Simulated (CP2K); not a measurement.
**revPBE-D3(BJ)/TZV2P-MOLOPT-PBE-GTH (core potential) run of CH5AlO (SMILES [CH3][AlH][OH])**

Aim: the energy change on altering one bond length of CH5AlO at revPBE-D3(BJ)/TZV2P-MOLOPT-PBE-GTH (core potential), from 2 runs. 

The results are computed with CP2K 2026.2.

### Step 1. The system as given

CH5AlO has 8 atoms, charge 0, and is taken as a singlet. As SMILES, `[CH3][AlH][OH]`. The coordinates come from a PBE0-D4/def2-TZVP relaxation. This is one conformer, not always the lowest.

Bond lengths: C1–Al2 1.941 Å, Al2–O3 1.701 Å, C1–H4 1.095 Å, C1–H5 1.092 Å, C1–H6 1.095 Å, Al2–H7 1.589 Å, O3–H8 0.956 Å. Angles: C1–Al2–O3 117.6°, C1–Al2–H7 124.2°, O3–Al2–H7 118.3°, Al2–C1–H4 111.0°, Al2–C1–H5 111.9°, Al2–C1–H6 111.2°, Al2–O3–H8 122.5°, H4–C1–H5 107.9°, H4–C1–H6 106.4°, H5–C1–H6 108.2°.

### Step 2. A single-point energy at revPBE-D3(BJ)/TZV2P-MOLOPT-PBE-GTH (core potential)

job.inp reads:

```
&GLOBAL
 PROJECT job
 RUN_TYPE ENERGY
 PRINT_LEVEL MEDIUM
&END GLOBAL
&FORCE_EVAL
 METHOD QUICKSTEP
 &DFT
  BASIS_SET_FILE_NAME BASIS_MOLOPT_UZH
  POTENTIAL_FILE_NAME POTENTIAL_UZH
  &QS
   METHOD GPW
   EPS_DEFAULT 1.0E-10
  &END QS
  # plane-wave cutoff in Ry
  &MGRID
   CUTOFF 400
   REL_CUTOFF 50
   NGRIDS 4
  &END MGRID
  # no periodic images
  &POISSON
   PERIODIC NONE
   POISSON_SOLVER MULTIPOLE
  &END POISSON
  &SCF
   SCF_GUESS ATOMIC
   EPS_SCF 1.0E-06
   MAX_SCF 50
   &OT
    MINIMIZER DIIS
    PRECONDITIONER FULL_ALL
   &END OT
   &OUTER_SCF
    EPS_SCF 1.0E-06
    MAX_SCF 5
   &END OUTER_SCF
  &END SCF
  &XC
   &XC_FUNCTIONAL
    &PBE
     PARAMETRIZATION REVPBE
    &END PBE
   &END XC_FUNCTIONAL
   &VDW_POTENTIAL
    POTENTIAL_TYPE PAIR_POTENTIAL
    &PAIR_POTENTIAL
     TYPE DFTD3(BJ)
     PARAMETER_FILE_NAME dftd3.dat
     REFERENCE_FUNCTIONAL revPBE
     R_CUTOFF 15
    &END PAIR_POTENTIAL
   &END VDW_POTENTIAL
  &END XC
  # extra output
  &PRINT
   &MOMENTS
    PERIODIC F
    REFERENCE COM
    MAX_MOMENT 1
   &END MOMENTS
   &MO_CUBES
    NLUMO 3
    NHOMO -1
    WRITE_CUBE F
   &END MO_CUBES
   &HIRSHFELD OFF
   &END HIRSHFELD
  &END PRINT
 &END DFT
 &SUBSYS
  # vacuum box
  &CELL
   ABC 10.2 11.3 9.2
   PERIODIC NONE
  &END CELL
  &COORD
   C     -0.777900     0.982200    -0.070900
   Al     0.579700    -0.394200    -0.239900
   O      0.544600    -1.676400     0.876800
   H     -0.325100     1.954500     0.149300
   H     -1.491400     0.755400     0.724300
   H     -1.335700     1.105000    -1.004800
   H      1.716800    -0.394500    -1.350200
   H      1.181200    -2.389100     0.859500
  &END COORD
  &TOPOLOGY
   &CENTER_COORDINATES
   &END CENTER_COORDINATES
  &END TOPOLOGY
  &KIND C
   BASIS_SET TZV2P-MOLOPT-PBE-GTH-q4
   POTENTIAL GTH-PBE-q4
  &END KIND
  &KIND Al
   BASIS_SET TZV2P-MOLOPT-PBE-GTH-q3
   POTENTIAL GTH-PBE-q3
  &END KIND
  &KIND O
   BASIS_SET TZV2P-MOLOPT-PBE-GTH-q6
   POTENTIAL GTH-PBE-q6
  &END KIND
  &KIND H
   BASIS_SET TZV2P-MOLOPT-PBE-GTH-q1
   POTENTIAL GTH-PBE-q1
  &END KIND
 &END SUBSYS
&END FORCE_EVAL
```

Started as:

```console
$ OMP_NUM_THREADS=1 cp2k.psmp -i job.inp > job.out 2>&1
```

Output:

```text
CP2K| version string:                                       CP2K version 2026.2
[...]
 GLOBAL| Method name                                                        CP2K
[...]
 GLOBAL| Run type                                                         ENERGY
[...]
 DFT| Spin restricted Kohn-Sham (RKS) calculation                            RKS
 DFT| Multiplicity                                                             1
[...]
 DFT| Charge                                                                   0
[...]
 FUNCTIONAL| PBE:
[...]
 QS| Method:                                                                 GPW
[...]
 QS| Density cutoff [a.u.]:                                                200.0
[...]
 QS| Relative density cutoff [a.u.]:                                        25.0
[...]
                             - Atoms:                                          8
[...]
                             - Spherical basis functions:                    157
[...]
 Number of electrons:                                                         18
[...]
     1 OT DIIS     0.15E+00    2.2     0.17503073       -24.5806336356 -2.46E+01
[...]
    24 OT DIIS     0.15E+00    2.4     0.00000081       -26.8296128923 -9.62E-11
  *** SCF run converged in    24 steps ***
[...]
  Overlap energy of the core charge distribution:               0.00000090841889
  Self energy of the core charge distribution:                -67.54667370582334
  Core Hamiltonian energy:                                     19.82925142756105
  Hartree energy:                                              28.80011298891385
  Exchange-correlation energy:                                 -7.90267066108194
  Dispersion energy:                                           -0.00963385032344
  Total energy:                                               -26.82961289233493
[...]
                     Mulliken Population Analysis
 #  Atom  Element  Kind  Atomic population                           Net charge
       1     C        1          4.143100                             -0.143100
       2     Al       2          2.328070                              0.671930
       3     O        3          6.489032                             -0.489032
       4     H        4          1.009461                             -0.009461
       5     H        4          0.993520                              0.006480
       6     H        4          1.008944                             -0.008944
       7     H        4          1.140434                             -0.140434
       8     H        4          0.887439                              0.112561
 # Total charge                             18.000000                 -0.000000
[...]
  Dipole moment [Debye]
    X=  0.3574827E+00 Y=  0.2941135E-01 Z= -0.3770387E+00  Total=      0.5204009
[...]
 HOMO - LUMO gap [eV] :    5.520122
 ENERGY| Total FORCE_EVAL ( QS ) energy [hartree]            -26.829612892334932
[...]
```

It took 65 s on 1 thread of Intel Xeon at 2.70GHz, shared host; peak memory 0.88 GiB.

### Step 3. The distorted shape

mol.inp reads:

```
&global
  project_name mol
  run_type ENERGY
  print_level MEDIUM
&end global
&force_eval
  method Quickstep
  &dft
    basis_set_file_name BASIS_MOLOPT_UZH
    potential_file_name POTENTIAL_UZH
    # Quickstep
    &qs
      method GPW
      eps_default 1.0E-10
    &end qs
    &mgrid
      cutoff 400
      rel_cutoff 50
      ngrids 4
    &end mgrid
    # isolated system
    &poisson
      periodic NONE
      poisson_solver MULTIPOLE
    &end poisson
    # SCF settings
    &scf
      scf_guess ATOMIC
      eps_scf 1.0E-06
      max_scf 40
      &ot
        minimizer DIIS
        preconditioner FULL_ALL
      &end ot
      &outer_scf
        eps_scf 1.0E-06
        max_scf 5
      &end outer_scf
    &end scf
    # exchange and correlation
    &xc
      &xc_functional
        &pbe
          parametrization REVPBE
        &end pbe
      &end xc_functional
      &vdw_potential
        potential_type PAIR_POTENTIAL
        &pair_potential
          type DFTD3(BJ)
          parameter_file_name dftd3.dat
          reference_functional revPBE
          r_cutoff 15
        &end pair_potential
      &end vdw_potential
    &end xc
    &print
      &moments
        periodic F
        reference COM
        max_moment 1
      &end moments
      &mo_cubes
        nlumo 3
        nhomo -1
        write_cube F
      &end mo_cubes
      &hirshfeld OFF
      &end hirshfeld
    &end print
  &end dft
  &subsys
    &cell
      abc 10.2 11.5 9.2
      periodic NONE
    &end cell
    &coord
      C      4.209400     6.876566     4.765800
      Al     5.567000     5.500166     4.596800
      O      5.531900     4.217966     5.713500
      H      4.730130     7.994734     5.019035
      H      3.495900     6.649766     5.561000
      H      3.651600     6.999366     3.831900
      H      6.704100     5.499866     3.486500
      H      6.168500     3.505267     5.696200
    &end coord
    &kind C
      basis_set TZV2P-MOLOPT-PBE-GTH-q4
      potential GTH-PBE-q4
    &end kind
    &kind Al
      basis_set TZV2P-MOLOPT-PBE-GTH-q3
      potential GTH-PBE-q3
    &end kind
    &kind O
      basis_set TZV2P-MOLOPT-PBE-GTH-q6
      potential GTH-PBE-q6
    &end kind
    &kind H
      basis_set TZV2P-MOLOPT-PBE-GTH-q1
      potential GTH-PBE-q1
    &end kind
  &end subsys
&end force_eval
```

Started as:

```console
$ OMP_NUM_THREADS=1 cp2k.psmp -i mol.inp > mol.out 2>&1
```

Output, shortened:

```text
CP2K| version string:                                       CP2K version 2026.2
[...]
 GLOBAL| Method name                                                        CP2K
[...]
 GLOBAL| Run type                                                         ENERGY
[...]
 DFT| Spin restricted Kohn-Sham (RKS) calculation                            RKS
 DFT| Multiplicity                                                             1
[...]
 DFT| Charge                                                                   0
[...]
 FUNCTIONAL| PBE:
[...]
 QS| Method:                                                                 GPW
[...]
 QS| Density cutoff [a.u.]:                                                200.0
[...]
 QS| Relative density cutoff [a.u.]:                                        25.0
[...]
                             - Atoms:                                          8
[...]
                             - Spherical basis functions:                    157
[...]
 Number of electrons:                                                         18
[...]
     1 OT DIIS     0.15E+00    2.4     0.18289302       -24.5898352353 -2.46E+01
[...]
    26 OT DIIS     0.15E+00    2.7     0.00000072       -26.8187616535 -6.89E-11
  *** SCF run converged in    26 steps ***
[...]
  Overlap energy of the core charge distribution:               0.00000062939748
  Self energy of the core charge distribution:                -67.54667370582334
  Core Hamiltonian energy:                                     19.69127147849219
  Hartree energy:                                              28.89993809922180
  Exchange-correlation energy:                                 -7.85368162858450
  Dispersion energy:                                           -0.00961652624115
  Total energy:                                               -26.81876165353752
[...]
                     Mulliken Population Analysis
 #  Atom  Element  Kind  Atomic population                           Net charge
       1     C        1          4.130786                             -0.130786
       2     Al       2          2.325366                              0.674634
       3     O        3          6.489888                             -0.489888
[...]
  Dipole moment [Debye]
    X=  0.3146753E+00 Y= -0.6718698E-01 Z= -0.3960419E+00  Total=      0.5102782
[...]
 HOMO - LUMO gap [eV] :    5.527610
 ENERGY| Total FORCE_EVAL ( QS ) energy [hartree]            -26.818761653537525
[...]
```

Run time: 80 s. Hardware: 1 thread of Intel Xeon at 2.70GHz, shared host; peak memory 0.93 GiB.

### Step 4. Summary of results

Level: revPBE-D3(BJ)/TZV2P-MOLOPT-PBE-GTH (core potential).

```
                                                         quantity          value
                                        first shape: total energy   -26.82961 Eh
                                       first shape: dipole moment         0.52 D
                                         first shape: HOMO energy       -6.64 eV
                                         first shape: LUMO energy       -1.12 eV
                                       first shape: HOMO–LUMO gap        5.52 eV
                                   first shape: dispersion energy  -25.29 kJ/mol
                                    distorted shape: total energy   -26.81876 Eh
                                   distorted shape: dipole moment         0.51 D
                                     distorted shape: HOMO energy       -6.66 eV
                                     distorted shape: LUMO energy       -1.13 eV
                                   distorted shape: HOMO–LUMO gap        5.53 eV
                               distorted shape: dispersion energy  -25.25 kJ/mol
energy change with the C1–H4 bond stretched from 1.095 to 1.259 Å       0.295 eV
```

With the C1–H4 bond stretched from 1.095 to 1.259 Å the energy rises by 0.30 eV (28.5 kJ/mol). The first shape isn't relaxed at this level, so the change isn't measured from a minimum.
